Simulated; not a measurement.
**CH4BO radical: an energy map over angle C1–B2–O3 and dihedral C1–B2–O3–H7**

Aim: map the energy of CH₄BO, SMILES C[B]O, spin multiplicity 2 over two coordinates, and find its wells, ridges and stiffness.

Computed with an electronic-structure code. Level: UHF/def2-TZVP.

## (1) Starting geometry

SMILES `C[B]O`, 7 atoms, charge 0, spin multiplicity 2.

Atoms are counted from 1 here; the program's logs count them from 0.

Bond lengths: C1–B2 1.565 Å, C1–H4 1.111 Å, C1–H5 1.110 Å, C1–H6 1.113 Å, B2–O3 1.352 Å, O3–H7 0.974 Å. Angles: B2–C1–H4 109.6°, B2–C1–H5 110.6°, B2–C1–H6 112.9°, H4–C1–H5 105.8°, H4–C1–H6 108.7°, H5–C1–H6 109.1°, C1–B2–O3 123.7°, B2–O3–H7 112.5°.

Geometry (Å):

```
C    -0.7220    0.3977   -0.3300
B     0.5611   -0.4931   -0.2334
O     1.3174   -0.6012    0.8821
H    -1.6059   -0.2442   -0.5327
H    -0.6506    1.0936   -1.1919
H    -0.9117    0.9843    0.5963
H     2.0730   -1.2051    0.7638
```

This geometry comes from a loose relaxation at PBE in a small basis, which is not shown.

## (2) The minimum at this level

Contents of input.yaml:

```yaml
crystal:
  periodic: [false, false, false]
  atoms:
    - { symbol: C, position_ang: [-0.721976, 0.397737, -0.329951] }
    - { symbol: B, position_ang: [0.561142, -0.493115, -0.233409] }
    - { symbol: O, position_ang: [1.317405, -0.601196, 0.88206] }
    - { symbol: H, position_ang: [-1.605935, -0.244206, -0.532668] }
    - { symbol: H, position_ang: [-0.650607, 1.09359, -1.191903] }
    - { symbol: H, position_ang: [-0.911727, 0.984327, 0.596268] }
    - { symbol: H, position_ang: [2.072997, -1.205136, 0.763804] }
magnetization:
  spin_polarized: true
  initial_magnetization: 1
basis:
  gaussian: { orbitals: def2-TZVP }
hamiltonian:
  xc: hf
output:
  forces: true
relax:
  f_tol: 0.003
  max_steps: 120
```

Launch:

```sh
$ dft run input.yaml --threads 1 --pin off --max-ram 2560MiB --backend cpu --events-out ev --progress --plain --runs-dir out
```

The log of the run, shortened:

```text
Warning: RAYON_NUM_THREADS=1 ignored (pool sized by the plan → 1); use --threads N
[...]
Functional definition: HF
[...]
816 factors; their error is unknown
[...]
mean field -3804.09933167 eV, -139.7980719279 hartree, gradient 1.7e-5 eV, S^2 0.753519; 0 other end points of the search recorded, 0 dependent functions left out
[...]
reference -3804.09933167 eV, -139.7980719279 hartree; 12, 11 occupied and 105, 106 virtual orbitals, 816 factors
relax step   1: F+E_penalty+E_count = -3804.09933167 eV  Δ(F+E_penalty+E_count) = +0.000e0 eV  max|allowed force component| = 1.311e0 eV/Å  Δτ_max = 0.0000 Å  (41 SCF iters, accepted)
[...]
relax step   3: F+E_penalty+E_count = -3804.16730451 eV  Δ(F+E_penalty+E_count) = -5.374e-3 eV  max|allowed force component| = 1.188e-1 eV/Å  Δτ_max = 0.0088 Å  (37 SCF iters, accepted)
[...]
relax step   5: F+E_penalty+E_count = -3804.16827862 eV  Δ(F+E_penalty+E_count) = -3.810e-4 eV  max|allowed force component| = 1.156e-2 eV/Å  Δτ_max = 0.0086 Å  (38 SCF iters, accepted)
[...]
relax step   7: F+E_penalty+E_count = -3804.16831664 eV  Δ(F+E_penalty+E_count) = -1.238e-5 eV  max|allowed force component| = 7.449e-3 eV/Å  Δτ_max = 0.0087 Å  (37 SCF iters, accepted)
[...]
relax step   9: F+E_penalty+E_count = -3804.16831714 eV  Δ(F+E_penalty+E_count) = +4.391e-6 eV  max|allowed force component| = 6.678e-3 eV/Å  Δτ_max = 0.0058 Å  (37 SCF iters, rejected (line search))
[...]
relax step  10: F+E_penalty+E_count = -3804.16832424 eV  Δ(F+E_penalty+E_count) = -2.713e-6 eV  max|allowed force component| = 2.956e-3 eV/Å  Δτ_max = 0.0018 Å  (37 SCF iters, accepted)
816 factors; their error is unknown
mean field -3804.16832424 eV, -139.8006073580 hartree, gradient 2.3e-5 eV, S^2 0.753449; 1 other end points of the search recorded, 0 dependent functions left out
[...]
reference -3804.16832424 eV, -139.8006073580 hartree; 12, 11 occupied and 105, 106 virtual orbitals, 816 factors
Total energy: -3804.16832424 eV, -139.8006073580 hartree
Atom 0 at    -0.729316     0.390337    -0.330470 Å, force     0.000747    -0.001008    -0.000955 eV/Å
Atom 1 at     0.545034    -0.521088    -0.233339 Å, force    -0.000454     0.001633     0.002896 eV/Å
Atom 2 at     1.324407    -0.589137     0.849857 Å, force     0.000279    -0.001622    -0.002957 eV/Å
Atom 3 at    -1.608432    -0.214151    -0.535361 Å, force     0.000144     0.000412    -0.000026 eV/Å
Atom 4 at    -0.632031     1.085132    -1.159901 Å, force    -0.000252    -0.000137     0.000058 eV/Å
Atom 5 at    -0.897320     0.955289     0.582349 Å, force     0.000083    -0.000132     0.000155 eV/Å
Atom 6 at     2.058956    -1.174380     0.781066 Å, force    -0.000547     0.000855     0.000829 eV/Å
Dipole moment:     0.123338    -0.099345    -0.013671 e Å
```

It took 15 s on 1 thread of Arm Neoverse V1, shared host; peak memory 0.17 GiB.

Energy and force along the way:

| step | energy from step 1 (eV) | largest force component (eV/Å) |
| --- | --- | --- |
| 1 | 0.0000 | 1.3108 |
| 2 | -0.0626 | 0.3997 |
| 3 | -0.0680 | 0.1188 |
| 4 | -0.0686 | 0.0538 |
| 5 | -0.0689 | 0.0116 |
| 6 | -0.0690 | 0.0021 |
| 7 | -0.0690 | 0.0074 |
| 8 | -0.0690 | 0.0059 |
| 9 | -0.0690 | 0.0067 |
| 10 | -0.0690 | 0.0030 |

Bonds that changed most:

| bond | before (Å) | after (Å) | change (Å) |
| --- | --- | --- | --- |
| O3–H7 | 0.974 | 0.942 | -0.033 |
| C1–H6 | 1.113 | 1.087 | -0.026 |
| C1–H4 | 1.111 | 1.086 | -0.025 |
| C1–H5 | 1.110 | 1.086 | -0.024 |
| B2–O3 | 1.352 | 1.336 | -0.016 |
| C1–B2 | 1.565 | 1.570 | +0.005 |

## (3) Setting up the map

The axes are (1) angle C1–B2–O3: 15 values from 98.6 to 148.6 °; (2) dihedral C1–B2–O3–H7: 15 values from −180 to 156 °, periodic.

Nothing else is relaxed (all other coordinates rigid). Energies count from the relaxed molecule at the same level. Points are written as (first, second).

Below, 3 of the grid's runs; all are launched alike.

## (4) Grid point (130.7°, −180°)

Contents of input.yaml:

```yaml
crystal:
  periodic: [false, false, false]
  atoms:
    - { symbol: C, position_ang: [-0.750804, 0.320288, -0.510807] }
    - { symbol: B, position_ang: [0.545034, -0.521088, -0.233339] }
    - { symbol: O, position_ang: [1.324407, -0.589137, 0.849857] }
    - { symbol: H, position_ang: [-1.581283, -0.337624, -0.750985] }
    - { symbol: H, position_ang: [-0.604553, 0.961415, -1.375519] }
    - { symbol: H, position_ang: [-1.026824, 0.936894, 0.340219] }
    - { symbol: H, position_ang: [2.059058, -1.174244, 0.781001] }
magnetization:
  spin_polarized: true
  initial_magnetization: 1
basis:
  gaussian: { orbitals: def2-TZVP }
hamiltonian:
  xc: hf
output:
  forces: true
```

Launch:

```sh
$ dft run input.yaml --threads 1 --pin off --max-ram 2560MiB --backend cpu --events-out ev --progress --plain --runs-dir out
```

The log of the run, shortened:

```text
Warning: RAYON_NUM_THREADS=1 ignored (pool sized by the plan → 1); use --threads N
[...]
Functional definition: HF
[...]
816 factors; their error is unknown
[...]
mean field -3804.12535893 eV, -139.7990284119 hartree, gradient 1.5e-5 eV, S^2 0.753505; 0 other end points of the search recorded, 0 dependent functions left out
[...]
reference -3804.12535893 eV, -139.7990284119 hartree; 12, 11 occupied and 105, 106 virtual orbitals, 816 factors
Total energy: -3804.12535893 eV, -139.7990284119 hartree
Atom 0 at    -0.750804     0.320288    -0.510807 Å, force     0.116608     0.137619     0.471883 eV/Å
Atom 1 at     0.545034    -0.521088    -0.233339 Å, force     0.304478    -0.526412    -0.622507 eV/Å
Atom 2 at     1.324407    -0.589137     0.849857 Å, force    -0.377686     0.359905     0.158380 eV/Å
Atom 3 at    -1.581283    -0.337624    -0.750985 Å, force     0.056623    -0.032252     0.029509 eV/Å
Atom 4 at    -0.604553     0.961415    -1.375519 Å, force     0.060279    -0.028107     0.027330 eV/Å
Atom 5 at    -1.026824     0.936894     0.340219 Å, force    -0.103375     0.073935    -0.007567 eV/Å
Atom 6 at     2.059058    -1.174244     0.781001 Å, force    -0.056926     0.015312    -0.057028 eV/Å
Dipole moment:     0.100142    -0.078232    -0.006142 e Å
```

It took 1.3 s on 1 thread of Arm Neoverse V1, shared host; peak memory 0.16 GiB.

Energy on the map's scale: 1.0 kcal/mol.

## (5) The run at (112.9°, −60°)

Contents of input.yaml:

```yaml
crystal:
  periodic: [false, false, false]
  atoms:
    - { symbol: C, position_ang: [-0.660305, 0.469007, -0.057366] }
    - { symbol: B, position_ang: [0.545034, -0.521088, -0.233339] }
    - { symbol: O, position_ang: [1.324407, -0.589137, 0.849857] }
    - { symbol: H, position_ang: [-1.601059, -0.056746, -0.194463] }
    - { symbol: H, position_ang: [-0.625128, 1.242929, -0.818923] }
    - { symbol: H, position_ang: [-0.661526, 0.94026, 0.921692] }
    - { symbol: H, position_ang: [1.723048, 0.223221, 1.110556] }
magnetization:
  spin_polarized: true
  initial_magnetization: 1
basis:
  gaussian: { orbitals: def2-TZVP }
hamiltonian:
  xc: hf
output:
  forces: true
```

Launch:

```sh
$ dft run input.yaml --threads 1 --pin off --max-ram 2560MiB --backend cpu --events-out ev --progress --plain --runs-dir out
```

The log of the run, shortened:

```text
Warning: RAYON_NUM_THREADS=1 ignored (pool sized by the plan → 1); use --threads N
[...]
Functional definition: HF
[...]
816 factors; their error is unknown
[...]
mean field -3803.56064947 eV, -139.7782757221 hartree, gradient 3.7e-5 eV, S^2 0.753793; 0 other end points of the search recorded, 0 dependent functions left out
[...]
reference -3803.56064947 eV, -139.7782757221 hartree; 12, 11 occupied and 105, 106 virtual orbitals, 816 factors
Total energy: -3803.56064947 eV, -139.7782757221 hartree
Atom 0 at    -0.660305     0.469007    -0.057366 Å, force    -0.565152     0.366227    -1.145023 eV/Å
Atom 1 at     0.545034    -0.521088    -0.233339 Å, force    -0.848388     0.353319     1.155847 eV/Å
Atom 2 at     1.324407    -0.589137     0.849857 Å, force     1.855385    -0.914126    -0.329041 eV/Å
Atom 3 at    -1.601059    -0.056746    -0.194463 Å, force    -0.056979     0.063694    -0.016095 eV/Å
Atom 4 at    -0.625128     1.242929    -0.818923 Å, force    -0.208000     0.116918    -0.047709 eV/Å
Atom 5 at    -0.661526     0.940260     0.921692 Å, force     0.068608    -0.104544    -0.048288 eV/Å
Atom 6 at     1.723048     0.223221     1.110556 Å, force    -0.245474     0.118512     0.430309 eV/Å
Dipole moment:     0.024505     0.392210     0.063157 e Å
```

Wall time 1.4 s (1 thread of Arm Neoverse V1, shared host); peak memory 0.16 GiB.

Energy on the map's scale: 14.0 kcal/mol.

## (6) The run at (123.6°, −180°)

Contents of input.yaml:

```yaml
crystal:
  periodic: [false, false, false]
  atoms:
    - { symbol: C, position_ang: [-0.729357, 0.390253, -0.330711] }
    - { symbol: B, position_ang: [0.545034, -0.521088, -0.233339] }
    - { symbol: O, position_ang: [1.324407, -0.589137, 0.849857] }
    - { symbol: H, position_ang: [-1.608413, -0.214305, -0.535653] }
    - { symbol: H, position_ang: [-0.632011, 1.084978, -1.160193] }
    - { symbol: H, position_ang: [-0.897506, 0.955279, 0.582036] }
    - { symbol: H, position_ang: [2.059058, -1.174244, 0.781001] }
magnetization:
  spin_polarized: true
  initial_magnetization: 1
basis:
  gaussian: { orbitals: def2-TZVP }
hamiltonian:
  xc: hf
output:
  forces: true
```

Launch:

```sh
$ dft run input.yaml --threads 1 --pin off --max-ram 2560MiB --backend cpu --events-out ev --progress --plain --runs-dir out
```

The log of the run, shortened:

```text
Warning: RAYON_NUM_THREADS=1 ignored (pool sized by the plan → 1); use --threads N
[...]
Functional definition: HF
[...]
816 factors; their error is unknown
[...]
mean field -3804.16832432 eV, -139.8006073608 hartree, gradient 1.4e-5 eV, S^2 0.753449; 0 other end points of the search recorded, 0 dependent functions left out
[...]
reference -3804.16832432 eV, -139.8006073608 hartree; 12, 11 occupied and 105, 106 virtual orbitals, 816 factors
Total energy: -3804.16832432 eV, -139.8006073608 hartree
Atom 0 at    -0.729357     0.390253    -0.330711 Å, force     0.000861    -0.001016    -0.000205 eV/Å
Atom 1 at     0.545034    -0.521088    -0.233339 Å, force     0.000037     0.001084     0.001980 eV/Å
Atom 2 at     1.324407    -0.589137     0.849857 Å, force    -0.000203    -0.000933    -0.002832 eV/Å
Atom 3 at    -1.608413    -0.214305    -0.535653 Å, force     0.000212     0.000391     0.000001 eV/Å
Atom 4 at    -0.632011     1.084978    -1.160193 Å, force    -0.000134    -0.000187     0.000076 eV/Å
Atom 5 at    -0.897506     0.955279     0.582036 Å, force    -0.000046    -0.000036     0.000157 eV/Å
Atom 6 at     2.059058    -1.174244     0.781001 Å, force    -0.000726     0.000698     0.000823 eV/Å
Dipole moment:     0.123338    -0.099274    -0.013680 e Å
```

Run time: 1.3 s. Hardware: 1 thread of Arm Neoverse V1, shared host; peak memory 0.16 GiB.

Energy on the map's scale: 0.0 kcal/mol.

## (7) Energy over the grid

225 points were computed. Energies in kcal/mol, from the relaxed molecule at the same level:

| dihedral C1–B2–O3–H7 (°) ↓, angle C1–B2–O3 (°) → | 98.6 | 102.2 | 105.7 | 109.3 | 112.9 | 116.4 | 120.0 | 123.6 | 127.2 | 130.7 | 134.3 | 137.9 | 141.4 | 145.0 | 148.6 |
| --- | --- | --- | --- | --- | --- | --- | --- | --- | --- | --- | --- | --- | --- | --- | --- |
| 156 | 19.5 | 14.2 | 10.1 | 6.9 | 4.5 | 3.0 | 2.0 | 1.7 | 1.9 | 2.6 | 3.7 | 5.3 | 7.2 | 9.5 | 12.2 |
| 132 | 25.5 | 19.9 | 15.5 | 12.0 | 9.4 | 7.6 | 6.5 | 6.0 | 6.0 | 6.6 | 7.6 | 9.1 | 10.9 | 13.2 | 15.8 |
| 108 | 31.9 | 25.9 | 21.2 | 17.4 | 14.6 | 12.6 | 11.2 | 10.6 | 10.5 | 10.9 | 11.9 | 13.3 | 15.1 | 17.3 | 19.9 |
| 84 | 34.6 | 28.3 | 23.4 | 19.5 | 16.5 | 14.3 | 12.9 | 12.1 | 11.9 | 12.3 | 13.2 | 14.5 | 16.3 | 18.4 | 21.0 |
| 60 | 32.6 | 26.2 | 21.1 | 17.1 | 14.0 | 11.8 | 10.3 | 9.5 | 9.3 | 9.6 | 10.4 | 11.6 | 13.3 | 15.3 | 17.7 |
| 36 | 29.4 | 22.5 | 17.3 | 13.1 | 10.0 | 7.8 | 6.3 | 5.4 | 5.2 | 5.5 | 6.3 | 7.6 | 9.2 | 11.2 | 13.6 |
| 12 | 27.6 | 20.4 | 14.9 | 10.6 | 7.3 | 5.1 | 3.5 | 2.7 | 2.5 | 2.8 | 3.7 | 5.0 | 6.6 | 8.7 | 11.2 |
| −12 | 27.6 | 20.4 | 14.9 | 10.6 | 7.3 | 5.1 | 3.5 | 2.7 | 2.5 | 2.8 | 3.7 | 5.0 | 6.6 | 8.7 | 11.2 |
| −36 | 29.4 | 22.5 | 17.3 | 13.1 | 10.0 | 7.8 | 6.2 | 5.4 | 5.2 | 5.5 | 6.3 | 7.6 | 9.2 | 11.2 | 13.6 |
| −60 | 32.6 | 26.2 | 21.1 | 17.1 | 14.0 | 11.8 | 10.3 | 9.5 | 9.3 | 9.5 | 10.4 | 11.6 | 13.3 | 15.3 | 17.7 |
| −84 | 34.6 | 28.3 | 23.4 | 19.5 | 16.5 | 14.3 | 12.9 | 12.1 | 11.9 | 12.3 | 13.2 | 14.5 | 16.3 | 18.4 | 21.0 |
| −108 | 31.9 | 25.9 | 21.2 | 17.4 | 14.6 | 12.6 | 11.2 | 10.6 | 10.5 | 10.9 | 11.9 | 13.3 | 15.1 | 17.3 | 19.9 |
| −132 | 25.5 | 19.9 | 15.5 | 12.0 | 9.4 | 7.6 | 6.5 | 6.0 | 6.0 | 6.6 | 7.6 | 9.1 | 11.0 | 13.2 | 15.8 |
| −156 | 19.5 | 14.2 | 10.1 | 6.9 | 4.5 | 3.0 | 2.0 | 1.7 | 1.9 | 2.6 | 3.7 | 5.3 | 7.2 | 9.5 | 12.2 |
| −180 | 17.1 | 11.9 | 8.0 | 4.9 | 2.6 | 1.2 | 0.3 | 0.0 | 0.3 | 1.0 | 2.2 | 3.8 | 5.8 | 8.1 | 10.8 |

On the same grid, dipole moment (D):

| dihedral C1–B2–O3–H7 (°) ↓, angle C1–B2–O3 (°) → | 98.6 | 102.2 | 105.7 | 109.3 | 112.9 | 116.4 | 120.0 | 123.6 | 127.2 | 130.7 | 134.3 | 137.9 | 141.4 | 145.0 | 148.6 |
| --- | --- | --- | --- | --- | --- | --- | --- | --- | --- | --- | --- | --- | --- | --- | --- |
| 156 | 1.30 | 1.23 | 1.16 | 1.09 | 1.02 | 0.96 | 0.89 | 0.82 | 0.76 | 0.70 | 0.64 | 0.59 | 0.54 | 0.49 | 0.45 |
| 132 | 1.32 | 1.27 | 1.23 | 1.18 | 1.14 | 1.10 | 1.06 | 1.03 | 1.00 | 0.97 | 0.94 | 0.92 | 0.90 | 0.87 | 0.85 |
| 108 | 1.42 | 1.41 | 1.40 | 1.39 | 1.39 | 1.39 | 1.40 | 1.40 | 1.41 | 1.42 | 1.43 | 1.44 | 1.45 | 1.45 | 1.45 |
| 84 | 1.58 | 1.61 | 1.64 | 1.68 | 1.72 | 1.76 | 1.80 | 1.84 | 1.89 | 1.93 | 1.98 | 2.03 | 2.08 | 2.13 | 2.18 |
| 60 | 1.66 | 1.72 | 1.78 | 1.85 | 1.91 | 1.98 | 2.04 | 2.11 | 2.17 | 2.24 | 2.30 | 2.36 | 2.42 | 2.48 | 2.54 |
| 36 | 1.65 | 1.73 | 1.81 | 1.89 | 1.96 | 2.04 | 2.12 | 2.19 | 2.27 | 2.34 | 2.40 | 2.47 | 2.53 | 2.59 | 2.64 |
| 12 | 1.65 | 1.73 | 1.81 | 1.89 | 1.97 | 2.05 | 2.13 | 2.21 | 2.28 | 2.36 | 2.43 | 2.49 | 2.55 | 2.61 | 2.65 |
| −12 | 1.65 | 1.73 | 1.81 | 1.89 | 1.97 | 2.05 | 2.13 | 2.21 | 2.28 | 2.36 | 2.43 | 2.49 | 2.55 | 2.61 | 2.65 |
| −36 | 1.65 | 1.73 | 1.81 | 1.89 | 1.96 | 2.04 | 2.12 | 2.19 | 2.27 | 2.34 | 2.40 | 2.47 | 2.53 | 2.58 | 2.64 |
| −60 | 1.65 | 1.72 | 1.78 | 1.85 | 1.91 | 1.98 | 2.04 | 2.11 | 2.17 | 2.24 | 2.30 | 2.36 | 2.42 | 2.48 | 2.54 |
| −84 | 1.58 | 1.61 | 1.64 | 1.68 | 1.72 | 1.76 | 1.80 | 1.84 | 1.89 | 1.93 | 1.98 | 2.03 | 2.08 | 2.13 | 2.18 |
| −108 | 1.42 | 1.41 | 1.40 | 1.39 | 1.39 | 1.39 | 1.40 | 1.40 | 1.41 | 1.42 | 1.43 | 1.44 | 1.45 | 1.45 | 1.45 |
| −132 | 1.32 | 1.27 | 1.22 | 1.18 | 1.14 | 1.10 | 1.06 | 1.03 | 1.00 | 0.97 | 0.94 | 0.92 | 0.90 | 0.87 | 0.85 |
| −156 | 1.30 | 1.23 | 1.16 | 1.09 | 1.02 | 0.96 | 0.89 | 0.82 | 0.76 | 0.70 | 0.64 | 0.59 | 0.54 | 0.49 | 0.45 |
| −180 | 1.30 | 1.22 | 1.15 | 1.07 | 0.99 | 0.92 | 0.84 | 0.76 | 0.69 | 0.61 | 0.54 | 0.46 | 0.39 | 0.32 | 0.26 |

Energy (kcal/mol) at eleven even steps along the easiest path on the interpolated surface, from its minimum near (123.6°, −180°): 0.0, 0.8, 3.5, 6.4, 10.2, 12.0, 11.3, 8.4, 5.8, 3.1, 2.1.

## (8) Summary of results

```
               quantity                                                                        value
           lowest point                                                (123.6°, −180°), 0.0 kcal/mol
 highest computed point                                 (98.6°, 84°), 34.6 kcal/mol above the lowest
      dipole moment (D)  0.26 at (148.6°, −180°) to 2.65 at (148.6°, −12°); 0.76 at the lowest point
time for the whole task                                             6.1 min on 1 thread, shared host
```

What this shows: The lowest computed point is at (123.6°, −180°), which is the relaxed molecule at the same level itself. There is a further well near (127.2°, −12°) (2.5 kcal/mol above the lowest at that grid point). The highest computed point, (98.6°, 84°), lies 34.6 kcal/mol above the lowest. On the interpolated surface the easiest way out of the lowest well to the well at (127.2°, −12°) passes a barrier of about 12 kcal/mol. Round the minimum the two coordinates are nearly uncoupled.
